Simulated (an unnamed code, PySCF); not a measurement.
Bond length: B3LYP/6-311+G** against CCSD(T) for 6 species with O–H bonds (Å; each level at its own relaxed geometries; PySCF for B3LYP/6-311+G**; the unnamed code for the rest; where no basis is named, def2-TZVP; correlated levels with the program's default frozen cores; DFT functionals carry a dispersion term only where D3 is named; B3LYP without a tag has the VWN-RPA local term).

| species | quantity | B3LYP/6-311+G** |
|---|---|---|
| [H3OSi]+, singlet | mean O–H bond | 0.968 |
| OH2, singlet | mean O–H bond | 0.962 |
| [BH(OH)]+, singlet | mean O–H bond | 0.970 |
| [CH3O]+, singlet | mean O–H bond | 0.983 |
| HCOH, singlet | mean O–H bond | 0.969 |
| [OH3]+, singlet | mean O–H bond | 0.980 |

HCOH is hydroxycarbene, a higher-energy isomer of formaldehyde; [CH3O]+ is protonated formaldehyde, [H2COH]+, and [H3OSi]+ is its silicon analogue, [H2SiOH]+.

In which direction, and by how much, should these B3LYP/6-311+G** values differ from CCSD(T)?

Over these rows B3LYP/6-311+G** lies above CCSD(T) in 1 and below it in 5. Mean signed difference -0.001 Å (median -0.002), mean absolute 0.001 Å. Range: -0.002 ([H3OSi]+, singlet) to +0.001 ([BH(OH)]+, singlet); nearest: OH2, singlet; [BH(OH)]+, singlet; [OH3]+, singlet. Mean absolute difference of the other levels: B3LYP/6-31G* 0.005. Closest to frozen-core CCSD(T)/def2-TZVP on these rows: B3LYP/6-311+G** (levels within 20 % of the best count alike).

```
species                  quantity  B3LYP/6-311+G**  B3LYP/6-31G*  CCSD(T)  B3LYP/6-311+G** − CCSD(T)
------------------  -------------  ---------------  ------------  -------  -------------------------
[H3OSi]+, singlet   mean O–H bond            0.968         0.975    0.970                     -0.002
[CH3O]+, singlet    mean O–H bond            0.983         0.989    0.985                     -0.002
HCOH, singlet       mean O–H bond            0.969         0.976    0.971                     -0.002
OH2, singlet        mean O–H bond            0.962         0.969    0.963                     -0.001
[OH3]+, singlet     mean O–H bond            0.980         0.988    0.981                     -0.001
[BH(OH)]+, singlet  mean O–H bond            0.970         0.973    0.969                     +0.001
```

CCSD(T) is a level with limits of its own, so these are differences from it and not errors. How the rows were picked: each rests on the lowest structure that CCSD(T) found for a species, here main-group singlets alone whose bonds of this kind lie within 0.06 Å of each other, and only if it has the bonds drawn (isomer and cluster sets apart). 6 such values of this class stand on points that pass the checks (modes over 15 cm⁻¹, clear bonding, no singlet with degenerate open orbitals and, where defined, T1 under 0.022 for singlets or 0.03 for open shells and <S²> within 0.1 of the pure value); d metals and atoms beyond krypton are not taken. For 6 of them B3LYP/6-311+G** reaches like points (same bonds, angles within 12°, torsions within 30°, angle sums at three-coordinate atoms within 8°) that pass too. All of them are shown. Differences are taken before rounding.

HCOH, singlet: The log notes that the restricted HF determinant, a minimum among restricted ones, is lowered by spin polarisation, as is common in HF with low-lying triplets, stretched bonds or diradicals.
